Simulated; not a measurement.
System: Cl (charge 0, doublet).

Basis-set convergence of Hartree-Fock and CCSD(T) correlation energies (hartree) with the program. Valence correlation only, unless marked. UHF or UKS for open shells. No spin-orbit coupling. Non-relativistic.

| basis | functions | E(HF) | E(corr, CCSD(T)) |
|---|---|---|---|
| cc-pV(D+d)Z | 23 | -459.47140 | -0.13264 |
| cc-pV(T+d)Z | 39 | -459.48556 | -0.18800 |
| cc-pV(Q+d)Z | 64 | -459.48916 | -0.20533 |
| cc-pV(5+d)Z | 100 | -459.48973 | -0.21087 |

Extrapolating the two largest sets (X = 4 and 5) as X^-3: E(corr) = (125·(-0.21087) - 64·(-0.20533))/61 = -0.2167 Eh, an estimate of the basis-set limit. The largest set recovers 97.3 % of it, the smallest 61.2 %.
